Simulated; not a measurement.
Atom: lead atom, Pb, charge 0, multiplicity 3.

Quantity: singlet-triplet gap (E(singlet) - E(triplet); the singlet is one closed-shell determinant, which may describe it poorly; each state is the SCF solution reached for its spin; for the singlet the Hartree-Fock reference is unstable and T1 is 0.014), in kJ/mol. Cores are frozen in the correlated levels unless marked. Open shells are spin-unrestricted. Spin-orbit coupling is left out. The frozen core is the preceding noble-gas configuration, with the filled d and f shells of earlier blocks. In def2 rows, elements after Kr have scalar-relativistic effective core potentials. Basis-set limits of correlation are two-point, X^-3; Hartree-Fock from the larger set.

```tsv
level	program	singlet-triplet gap (kJ/mol)
HF/def2-SVPD	unnamed code	143.3
HF/def2-TZVPPD	unnamed code	137.9
```

**Question.** Estimate the value at CCSD(T)/CBS(def2-TZVPPD,def2-QZVPPD) as computed with an electronic-structure code.

**Answer.** 69.3 kJ/mol, so HF/def2-TZVPPD differs from it by 68.6 kJ/mol.
